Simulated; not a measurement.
## A barrier at the coupled-cluster level

Start structure (BSiH6F, closed shell), relaxed at PBE0-D4/def2-TZVP:

B1  (-0.483, -0.609, -1.729)
F2  (-1.553, -1.381, -1.748)
H3  (0.587, -1.134, -1.615)
H4  (-0.638, 0.569, -1.882)
H5  (-0.574, -0.298, 0.653)
Si6  (0.425, 0.517, 1.399)
H7  (1.115, -0.356, 2.380)
H8  (-0.285, 1.613, 2.103)
H9  (1.406, 1.079, 0.439)
(Å)

The step: BH₂F ([BH2][F]) + SiH₄ → BSiH₅ ([BH2][SiH3]) + HF; bonds formed: B1–Si6, F2–H5; bonds broken: B1–F2, H5–Si6. Computed with an electronic-structure code (basis: def2-TZVPP and def2-QZVPP); correlated methods freeze the cores. Extrapolation: Hartree–Fock as exp(−7.88 √X), correlation as X^−2.97. Energies below are by CCSD(T) at an estimated basis limit (MP2 extrapolated from triple and quadruple zeta, plus CCSD(T) − MP2 in triple zeta).

Question: What are the electronic barrier and the energy of the step, from the start structure to the end structure? (An estimate is asked for; the value comes from the calculation.)

Answer: By the calculation: Barrier 52.86 kcal/mol; step energy 36.97 kcal/mol (uphill); reverse barrier, their difference, 15.88 kcal/mol. Barrier and step energy count from the start structure, the reverse barrier from the end structure.

The saddle point: One imaginary mode of 1019i cm⁻¹.
| pair | start (Å) | saddle (Å) | end (Å) |
| --- | --- | --- | --- |
| B1–Si6 | 3.45 | 2.12 | 2.02 |
| F2–H5 | 2.81 | 1.10 | 0.94 |
| B1–F2 | 1.32 | 1.65 | 1.94 |
| H5–Si6 | 1.49 | 1.96 | 2.43 |

Zero-point energy (harmonic, PBE0-D4): ZPE is 34.52 kcal/mol at the start and 34.03 kcal/mol at the saddle, so the barrier goes from 52.86 to 52.37 kcal/mol.

T1 diagnostic: at most 0.014. The start structure is not quite a true minimum (one mode of 46i cm⁻¹).

Labels in which every atom is bracketed show which atoms are joined, not bond orders.

For scale, one of the runs: CCSD(T)/def2-TZVPP, 188 basis functions, launched by `dft run in.yaml --threads 2 --pin off --events-out ev --progress --plain --max-ram 4352MiB`. Time: 46 s of wall clock on 2 CPU threads of an Arm Neoverse V1; the host was shared. Peak host memory: 2 GiB.
